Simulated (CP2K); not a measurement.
# HF/3-21G run of HNO3 (peroxynitrous acid)

Aim: the vertical ionisation energy of HNO3 (peroxynitrous acid) at HF/3-21G, from 2 runs. 

The calculation is run with CP2K 2026.2.

5 further runs of the same task are left out: 5 that didn't finish.

**1. Starting point**

HNO3 has 5 atoms, charge 0, and is taken as a singlet. As SMILES, `O=NOO`. Geometry: relaxed at PBE0-D4/def2-TZVP. This is one conformer, not always the lowest.

Bond lengths: O1–N2 1.180 Å, N2–O3 1.353 Å, O3–O4 1.401 Å, O4–H5 0.984 Å. Angles: O1–N2–O3 114.6°, N2–O3–O4 114.1°, O3–O4–H5 101.0°.

**2. The energy at HF/3-21G**

The input, job.inp:

```
&GLOBAL
  PROJECT_NAME job
  RUN_TYPE ENERGY
  PRINT_LEVEL MEDIUM
&END GLOBAL

&FORCE_EVAL
  METHOD QS
  &DFT
    BASIS_SET_FILE_NAME ./3_21g.basis
    POTENTIAL_FILE_NAME POTENTIAL
    &QS
      METHOD GAPW
      EPS_DEFAULT 1.0E-10
    &END QS
    &MGRID
      CUTOFF 280
      REL_CUTOFF 50
      NGRIDS 4
    &END MGRID
    &POISSON
      PERIODIC NONE
      POISSON_SOLVER MULTIPOLE
    &END POISSON
    &SCF
      SCF_GUESS ATOMIC
      EPS_SCF 1.0E-07
      MAX_SCF 100
      ADDED_MOS 10
      &DIAGONALIZATION
        ALGORITHM STANDARD
      &END DIAGONALIZATION
      &MIXING
        METHOD DIRECT_P_MIXING
        ALPHA 0.4
      &END MIXING
    &END SCF
    &XC
      &XC_FUNCTIONAL NONE
      &END XC_FUNCTIONAL
      &HF
        FRACTION 1
        &SCREENING
          EPS_SCHWARZ 1.0E-10
        &END SCREENING
        &MEMORY
          MAX_MEMORY 1050
        &END MEMORY
      &END HF
    &END XC
    &PRINT
      &MOMENTS
        PERIODIC F
        REFERENCE COM
        MAX_MOMENT 1
      &END MOMENTS
      &MO ON
        ENERGIES T
        OCCUPATION_NUMBERS T
        NDIGITS 6
        &EACH
          QS_SCF 0
        &END EACH
        ADD_LAST NUMERIC
      &END MO
      &LOWDIN ON
      &END LOWDIN
      &HIRSHFELD OFF
      &END HIRSHFELD
    &END PRINT
  &END DFT
  &SUBSYS
    &CELL
      ABC 8.9 8.7 8.7
      PERIODIC NONE
    &END CELL
    &COORD
      O      0.136350    -0.835310     0.979060
      N     -0.871770    -0.628300     0.400790
      O     -0.775090     0.288530    -0.589000
      O      0.508600     0.826880    -0.747550
      H      1.001920     0.348200    -0.043280
    &END COORD
    &TOPOLOGY
      &CENTER_COORDINATES
      &END CENTER_COORDINATES
    &END TOPOLOGY
    &KIND O
      BASIS_SET 3-21G
      POTENTIAL ALL
      LEBEDEV_GRID 194
      RADIAL_GRID 100
    &END KIND
    &KIND N
      BASIS_SET 3-21G
      POTENTIAL ALL
      LEBEDEV_GRID 194
      RADIAL_GRID 100
    &END KIND
    &KIND H
      BASIS_SET 3-21G
      POTENTIAL ALL
      LEBEDEV_GRID 194
      RADIAL_GRID 100
    &END KIND
  &END SUBSYS
&END FORCE_EVAL
```

Run with:

```
$ OMP_NUM_THREADS=1 cp2k.psmp -i job.inp > job.out 2>&1
```

Log, shortened:

```text
CP2K| version string:                                       CP2K version 2026.2
[...]
 GLOBAL| Method name                                                        CP2K
[...]
 GLOBAL| Run type                                                         ENERGY
[...]
 DFT| Spin restricted Kohn-Sham (RKS) calculation                            RKS
 DFT| Multiplicity                                                             1
[...]
 DFT| Charge                                                                   0
[...]
 QS| Method:                                                                GAPW
[...]
 QS| Density cutoff [a.u.]:                                                140.0
[...]
 QS| Relative density cutoff [a.u.]:                                        25.0
[...]
                             - Atoms:                                          5
[...]
                             - Spherical basis functions:                     38
[...]
 Number of electrons:                                                         32
[...]
     1 P_Mix/Diag. 0.40E+00    0.3     0.47938571      -278.6107088267 -2.79E+02
[...]
    22 DIIS/Diag.  0.28E-06    0.1     0.00000008      -277.8116605960  5.68E-14
  *** SCF run converged in    22 steps ***
[...]
  Overlap energy of the core charge distribution:               0.00000013901425
  Self energy of the core charge distribution:               -267.94041138565962
  Core Hamiltonian energy:                                    -25.60153488000441
  Hartree energy:                                              77.00899520096314
  Exchange-correlation energy:                                  0.00000000000000
  Hartree-Fock Exchange energy:                               -31.37622985790854
[...]
                     Mulliken Population Analysis
 #  Atom  Element  Kind  Atomic population                           Net charge
       1     O        1          8.391969                             -0.391969
       2     N        2          6.474469                              0.525531
       3     O        1          8.230142                             -0.230142
       4     O        1          8.349198                             -0.349198
       5     H        3          0.554222                              0.445778
 # Total charge                             32.000000                  0.000000
[...]
  Dipole moment [Debye]
    X=  0.9760422E+00 Y= -0.5452789E+00 Z=  0.9436640E+00  Total=      1.4630411
 ENERGY| Total FORCE_EVAL ( QS ) energy [hartree]           -277.811660595981095
[...]
```

Wall time 3.9 s (1 thread of Arm Neoverse V2, shared host); peak memory 0.39 GiB.

**3. The doublet cation at the same level**

The input, molecule.inp:

```
&GLOBAL
   PROJECT molecule
   RUN_TYPE ENERGY
   PRINT_LEVEL MEDIUM
&END
&FORCE_EVAL
   METHOD QUICKSTEP
   &DFT
      BASIS_SET_FILE_NAME ./3_21g.basis
      POTENTIAL_FILE_NAME POTENTIAL
      CHARGE 1
      MULTIPLICITY 2
      UNRESTRICTED_KOHN_SHAM T
      &QS
         METHOD GAPW
         EPS_DEFAULT 1.0E-10
      &END
      &MGRID
         CUTOFF 280
         REL_CUTOFF 50
         NGRIDS 4
      &END
      &POISSON
         PERIODIC NONE
         POISSON_SOLVER MULTIPOLE
      &END
      &SCF
         SCF_GUESS ATOMIC
         EPS_SCF 1.0E-07
         MAX_SCF 100
         ADDED_MOS 5
         &DIAGONALIZATION
            ALGORITHM STANDARD
         &END
         &MIXING
            METHOD DIRECT_P_MIXING
            ALPHA 0.4
         &END
      &END
      &XC
         &XC_FUNCTIONAL NONE
         &END
         &HF
            FRACTION 1
            &SCREENING
               EPS_SCHWARZ 1.0E-10
            &END
            &MEMORY
               MAX_MEMORY 1050
            &END
         &END
      &END
      &PRINT
         &MOMENTS
            PERIODIC F
            REFERENCE COM
            MAX_MOMENT 1
         &END
         &MO ON
            ENERGIES T
            OCCUPATION_NUMBERS T
            NDIGITS 6
            &EACH
               QS_SCF 0
            &END
            ADD_LAST NUMERIC
         &END
         &LOWDIN ON
         &END
         &HIRSHFELD OFF
         &END
      &END
   &END
   &SUBSYS
      &CELL
         ABC 8.9 8.7 8.7
         PERIODIC NONE
      &END
      &COORD
         O      0.136350    -0.835310     0.979060
         N     -0.871770    -0.628300     0.400790
         O     -0.775090     0.288530    -0.589000
         O      0.508600     0.826880    -0.747550
         H      1.001920     0.348200    -0.043280
      &END
      &TOPOLOGY
         &CENTER_COORDINATES
         &END
      &END
      &KIND O
         BASIS_SET 3-21G
         POTENTIAL ALL
         LEBEDEV_GRID 194
         RADIAL_GRID 100
      &END
      &KIND N
         BASIS_SET 3-21G
         POTENTIAL ALL
         LEBEDEV_GRID 194
         RADIAL_GRID 100
      &END
      &KIND H
         BASIS_SET 3-21G
         POTENTIAL ALL
         LEBEDEV_GRID 194
         RADIAL_GRID 100
      &END
   &END
&END
```

Run with:

```
$ OMP_NUM_THREADS=1 cp2k.psmp -i molecule.inp > molecule.out 2>&1
```

Log, shortened:

```text
CP2K| version string:                                       CP2K version 2026.2
[...]
 GLOBAL| Method name                                                        CP2K
[...]
 GLOBAL| Run type                                                         ENERGY
[...]
 DFT| Spin unrestricted (spin-polarized) Kohn-Sham calculation               UKS
 DFT| Multiplicity                                                             2
[...]
 DFT| Charge                                                                   1
[...]
 QS| Method:                                                                GAPW
[...]
 QS| Density cutoff [a.u.]:                                                140.0
[...]
 QS| Relative density cutoff [a.u.]:                                        25.0
[...]
                             - Atoms:                                          5
[...]
                             - Spherical basis functions:                     38
[...]
 Number of electrons:                                                         16
[...]
     1 P_Mix/Diag. 0.40E+00    0.4     0.26403714      -272.9271757763 -2.73E+02
[...]
    63 DIIS/Diag.  0.18E-06    0.2     0.00000005      -277.3763208409  7.96E-13
  *** SCF run converged in    63 steps ***
[...]
  Overlap energy of the core charge distribution:               0.00000013901425
  Self energy of the core charge distribution:               -267.94041138565962
  Core Hamiltonian energy:                                    -26.42365802294663
  Hartree energy:                                              77.92493738950454
  Exchange-correlation energy:                                  0.00000000000000
  Hartree-Fock Exchange energy:                               -30.90705095039647
[...]
  Ideal and single determinant S**2 :                    0.750000       0.808354
[...]
  Dipole moment [Debye]
    X=  0.1159667E+01 Y= -0.1628405E+01 Z=  0.2215638E+01  Total=      2.9842227
 ENERGY| Total FORCE_EVAL ( QS ) energy [hartree]           -277.376320840905521
[...]
```

Run time: 14 s. Hardware: 1 thread of Arm Neoverse V2, shared host; peak memory 0.41 GiB.

**4. Results**

Level: HF/3-21G.

```
                                          quantity          value
                        singlet HNO3: total energy  -277.81166 Eh
                       singlet HNO3: dipole moment         1.46 D
                         singlet HNO3: HOMO energy      -13.37 eV
                         singlet HNO3: LUMO energy        1.87 eV
                       singlet HNO3: HOMO–LUMO gap       15.24 eV
                      doublet cation: total energy  -277.37632 Eh
doublet cation: HOMO energy (highest over α and β)      -22.13 eV
 doublet cation: LUMO energy (lowest over α and β)       -9.93 eV
                              doublet cation: ⟨S²⟩          0.808
vertical ionisation energy (to the doublet cation)      11.846 eV
```

**Reading.** Removing an electron at fixed nuclei costs 11.85 eV (273 kcal/mol). The negative HOMO energy of the first species, 13.37 eV, lies 1.52 eV above that difference.
